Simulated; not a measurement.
Input:
A basis named .json is the Basis Set Exchange file of that set.

Input:
```yaml
crystal:
  periodic: [false, false, false]
  atoms:
    - {symbol: F, position_ang: [-0.00000000, -0.00000000, -1.00770435]}
    - {symbol: Cl, position_ang: [0.00000000, 0.00000000, 0.53349054]}
basis:
  gaussian:
    orbitals: def2-QZVPP.json
hamiltonian:
  xc: {name: PBE0}
total_charge: 1
magnetization: {spin_polarized: true, initial_magnetization: 1}
```

**Question.** What final total energy does it print?

**Answer.** -559.33148 Eh (PBE0/def2-QZVPP). The basis has 127 functions.
